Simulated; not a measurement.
Reaction: C2H4O (SMILES C1CO1) + H+ → C2H5O+ (SMILES [OH+]1CC1)
Each species at its own B3LYP-D3(BJ)/def2-TZVP minimum.

Property: proton affinity (enthalpy at 298 K, B3LYP-D3(BJ) rigid-rotor harmonic-oscillator terms), positive where energy is released, in kcal/mol. Open shells are spin-unrestricted; no spin-orbit coupling. CBS(X,Y): correlation extrapolated as X^-3, Hartree-Fock from the larger set (Q,5: extrapolated as (X+1)exp(-9√X)). A bracket is a step between two methods taken in the basis named. Functionals run without relativity, which enters their misses. Double hybrids freeze cores in their MP2 part. '+ core + X2C': CCSD(T) terms for core correlation (cc-pwCVTZ) and scalar relativity (cc-pVTZ-DK).

CCSD(T)/CBS(cc-pVQZ,cc-pV5Z) + [CCSDT(Q) - CCSD(T)]/cc-pVDZ + core + X2C gives 183.5 kcal/mol.

### Question
What does PBE/def2-TZVPD give here, and how do the other levels compare?

### Answer
PBE gives 180.9 kcal/mol, 2.6 kcal/mol below it. Differences of the others: r2SCAN/def2-TZVPD -0.7; B3LYP/def2-TZVPD -0.3; wB97M-V/def2-TZVPD -2.3; B2PLYP/def2-TZVPD -1.0; CCSD(T)/CBS(cc-pVQZ,cc-pV5Z) + core + X2C 0.0 kcal/mol. Nearer than PBE: r2SCAN/def2-TZVPD, B3LYP/def2-TZVPD, wB97M-V/def2-TZVPD, B2PLYP/def2-TZVPD, CCSD(T)/CBS(cc-pVQZ,cc-pV5Z) + core + X2C.
